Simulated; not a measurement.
How the smallest direct gap on the k points sampled of rutile GeO₂ moves with the method

No measured gap is used here.

| level (code) | value (eV) | cell (Å³/atom) |
|---|---|---|
| LDA+SOC | 1.81 | 9.23 |
| PBE+SOC | 1.91 | 9.23 |
| rVV10 | (withheld) | 9.88 |
| r²SCAN+rVV10 | (withheld) | 9.25 |
| B3LYP (VWN-RPA form) | 4.07 | 9.23 |
| Hartree–Fock | 13.74 | 9.23 |
| G0W0@PBE | 4.07 | 9.26 |

**Question.** Complete the blanks.

**Answer.** 
- rVV10, value (eV): 0.89
- r²SCAN+rVV10, value (eV): 2.57

Computed values are for a static lattice. Levels without +SOC have no spin–orbit coupling; where heavier elements are present it shifts gaps, mostly down, and can invert bands.  G0W0@PBE: filled d or f shells below the valence bands can shift G0W0 gaps through exchange with them, which wasn't tested here. Values are at the measured cell (atoms relaxed with PBEsol); G0W0@PBE at another published cell, with its published atomic positions; rVV10 at the level's own relaxed cell; r²SCAN+rVV10 at the level's own relaxed cell. Cutoffs and k meshes differ between the levels. The program's density-functional and Hartree–Fock values are scalar-relativistic unless marked +SOC, with PAW data made under PBE.
